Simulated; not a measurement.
The input, for the program:

```yaml
crystal:
  periodic: [false, false, false]
  atoms:
    - {symbol: Co, position_ang: [0.000000, 0.000000, 0.000000]}
    - {symbol: H, position_ang: [0.000000, 0.000000, 1.633200]}
basis:
  gaussian: {orbitals: def2-TZVPP}
total_charge: 1
magnetization: {spin_polarized: false, initial_magnetization: 5}
correlation: {method: fic_mrcisd_q, electrons: outside_noble_gas, active_space: {window: {electrons: 9, orbitals: 7}, shells: [{species: Co, l: s, shell: 4}, {species: Co, l: d, shell: 3}, {species: H, l: s, shell: 1}]}}
```

```sh
$ dft run in.yaml --threads 2 --pin off --events-out ev --progress --plain --max-ram 24576MiB --backend cuda --devices 0, --max-vram 18GiB
```

Log:

```
943 factors; integrals over basis functions are off by at most 1.6e-7 eV
mean field evaluation 1: about -37590.6590 eV, gradient 6.1e1 eV
mean field evaluation 2: about -37590.6668 eV, gradient 6.1e1 eV
mean field evaluation 4: about -37593.9296 eV, gradient 9.3e0 eV
mean field evaluation 8: about -37594.6143 eV, gradient 1.7e0 eV
mean field evaluation 16: about -37594.9314 eV, gradient 1.4e-2 eV
mean field evaluation 32: about -37595.0990 eV, gradient 1.0e-2 eV
mean field evaluation 64: about -37595.0989 eV, gradient 1.3e-1 eV
mean field evaluation 96: about -37594.9197 eV, gradient 1.0e0 eV
mean field evaluation 128: about -37594.4763 eV, gradient 1.1e0 eV
mean field evaluation 160: about -37595.0794 eV, gradient 3.8e-1 eV
mean field evaluation 192: about -37594.4658 eV, gradient 1.4e-3 eV
mean field evaluation 224: about -37592.5095 eV, gradient 1.2e0 eV
mean field evaluation 256: about -37594.9314 eV, gradient 2.1e-3 eV
mean field -37595.09896800 eV, -1381.5944042005 hartree, gradient 2.2e-6 eV, S^2 8.750000; 16 other end points of the search recorded, 0 dependent functions left out
reference -37595.09896800 eV, -1381.5944042005 hartree; 16, 11 occupied and 62, 67 virtual orbitals, 943 factors
state -37595.09896800 eV, -1381.5944042005 hartree
contracted CI cycle   1: correlation 0.00000000 eV, 0.0000000000 hartree, residual 3.81e1 eV
contracted CI cycle   2: correlation -5.52923258 eV, -0.2031955495 hartree, residual 2.60e0 eV
contracted CI cycle   3: correlation -5.60301429 eV, -0.2059069772 hartree, residual 8.06e-1 eV
contracted CI cycle   4: correlation -5.60859153 eV, -0.2061119370 hartree, residual 1.84e-1 eV
contracted CI cycle   5: correlation -5.60892186 eV, -0.2061240765 hartree, residual 5.38e-2 eV
contracted CI cycle   6: correlation -5.60895319 eV, -0.2061252280 hartree, residual 1.57e-2 eV
contracted CI cycle   7: correlation -5.60895564 eV, -0.2061253180 hartree, residual 4.22e-3 eV
contracted CI cycle   8: correlation -5.60895581 eV, -0.2061253241 hartree, residual 1.09e-3 eV
state -37595.09896800 eV, -1381.5944042005 hartree; corrected -37600.92273750 eV, -1381.8084237824 hartree
Total energy: -37600.92273750 eV, -1381.8084237824 hartree
Checks for a lower state left out: starts, orbital_swaps
```

Ran on 2 threads of AMD EPYC 7R13 with a shared H100 80 GB, shared host: 7 s wall, 0.79 GiB peak host memory.
